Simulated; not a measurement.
Born–Oppenheimer molecular dynamics of C2H4 + FH (8 atoms, charge 0, multiplicity 1). It starts from a relaxed structure.

All numbers below come from RKS B3LYP-D4/STO-3G.

```yaml
ensemble: NVE (velocity Verlet)
time_step: 0.5 fs
steps_asked: 500
starting_velocities_drawn_for: 300 K
seed: 595927
```

Frames 2.5 fs apart, positions in Å.

Velocities at 40.0 fs (Å/ps):

```
F -0.17 -0.98 -0.80
H -13.06 -14.80 -0.44
C -0.63 -0.44 -3.06
C 0.58 4.89 2.88
H -9.71 2.66 3.77
H 7.46 -15.26 -3.30
H -5.26 7.42 23.88
H 24.47 -14.62 -6.56
```

```xyz
8
Properties=species:S:1:pos:R:3 time_fs=40.0 energy_less_start_eV=0.084 T=192
F -0.074 -0.672 -2.116
H -0.550 -0.121 -2.783
C -0.128 -0.342 1.237
C 0.162 0.569 0.279
H -0.398 -1.373 0.977
H -0.011 -0.073 2.295
H 0.493 1.577 0.565
H 0.090 0.258 -0.789
8
Properties=species:S:1:pos:R:3 time_fs=42.5 energy_less_start_eV=0.109 T=160
F -0.074 -0.674 -2.118
H -0.587 -0.153 -2.790
C -0.128 -0.340 1.227
C 0.162 0.579 0.288
H -0.425 -1.367 0.989
H 0.000 -0.118 2.291
H 0.477 1.591 0.615
H 0.151 0.231 -0.795
8
Properties=species:S:1:pos:R:3 time_fs=45.0 energy_less_start_eV=0.133 T=129
F -0.075 -0.677 -2.121
H -0.624 -0.183 -2.794
C -0.126 -0.335 1.216
C 0.163 0.583 0.298
H -0.452 -1.362 0.996
H -0.005 -0.163 2.297
H 0.458 1.588 0.636
H 0.200 0.240 -0.767
8
Properties=species:S:1:pos:R:3 time_fs=47.5 energy_less_start_eV=0.156 T=100
F -0.075 -0.679 -2.124
H -0.652 -0.219 -2.784
C -0.123 -0.332 1.210
C 0.166 0.585 0.309
H -0.468 -1.351 0.982
H -0.029 -0.192 2.299
H 0.446 1.584 0.631
H 0.222 0.281 -0.738
8
Properties=species:S:1:pos:R:3 time_fs=50.0 energy_less_start_eV=0.113 T=154
F -0.074 -0.682 -2.128
H -0.684 -0.249 -2.775
C -0.122 -0.334 1.210
C 0.171 0.588 0.320
H -0.467 -1.337 0.942
H -0.068 -0.195 2.293
H 0.451 1.602 0.617
H 0.215 0.329 -0.754
8
Properties=species:S:1:pos:R:3 time_fs=52.5 energy_less_start_eV=0.093 T=181
F -0.074 -0.685 -2.132
H -0.723 -0.272 -2.771
C -0.123 -0.341 1.216
C 0.178 0.594 0.327
H -0.454 -1.332 0.885
H -0.114 -0.176 2.296
H 0.465 1.627 0.604
H 0.180 0.371 -0.782
8
Properties=species:S:1:pos:R:3 time_fs=55.0 energy_less_start_eV=0.111 T=158
F -0.073 -0.687 -2.136
H -0.751 -0.301 -2.755
C -0.126 -0.350 1.222
C 0.188 0.604 0.329
H -0.433 -1.335 0.832
H -0.160 -0.153 2.307
H 0.479 1.631 0.599
H 0.130 0.398 -0.771
8
Properties=species:S:1:pos:R:3 time_fs=57.5 energy_less_start_eV=0.164 T=89
F -0.073 -0.688 -2.140
H -0.776 -0.331 -2.735
C -0.129 -0.355 1.225
C 0.196 0.613 0.331
H -0.409 -1.336 0.808
H -0.200 -0.148 2.308
H 0.490 1.625 0.607
H 0.085 0.403 -0.737
8
Properties=species:S:1:pos:R:3 time_fs=60.0 energy_less_start_eV=0.159 T=96
F -0.072 -0.690 -2.145
H -0.812 -0.356 -2.723
C -0.131 -0.353 1.221
C 0.202 0.618 0.338
H -0.391 -1.337 0.817
H -0.225 -0.169 2.296
H 0.501 1.632 0.631
H 0.061 0.382 -0.732
8
Properties=species:S:1:pos:R:3 time_fs=62.5 energy_less_start_eV=0.141 T=119
F -0.071 -0.690 -2.149
H -0.843 -0.383 -2.706
C -0.132 -0.344 1.212
C 0.203 0.618 0.349
H -0.386 -1.345 0.846
H -0.231 -0.205 2.292
H 0.505 1.639 0.657
H 0.070 0.352 -0.743
8
Properties=species:S:1:pos:R:3 time_fs=65.0 energy_less_start_eV=0.135 T=126
F -0.071 -0.690 -2.153
H -0.862 -0.414 -2.679
C -0.134 -0.334 1.203
C 0.202 0.617 0.357
H -0.392 -1.354 0.875
H -0.214 -0.240 2.299
H 0.495 1.627 0.674
H 0.119 0.337 -0.729
8
Properties=species:S:1:pos:R:3 time_fs=67.5 energy_less_start_eV=0.137 T=124
F -0.070 -0.690 -2.157
H -0.890 -0.440 -2.656
C -0.138 -0.330 1.201
C 0.200 0.616 0.359
H -0.401 -1.350 0.888
H -0.179 -0.255 2.298
H 0.480 1.614 0.682
H 0.192 0.340 -0.702
```

Of the whole run (250 fs, mean temperature of the second half 169 K): The conserved energy stayed within 0.084 meV per atom of its start (net change 0.039 meV per atom), so the integration is sound. The temperature averaged 0.56 of the 300 K drawn at the start: a run that starts near a minimum puts about half its kinetic energy into the potential. A run of 0.25 ps of so small a system gives no equilibrium averages. Limits of this set-up: minimal basis.

The run took 3.7 min on 1 thread of Arm Neoverse V2, with other jobs on the host, peak memory 0.07 GiB.
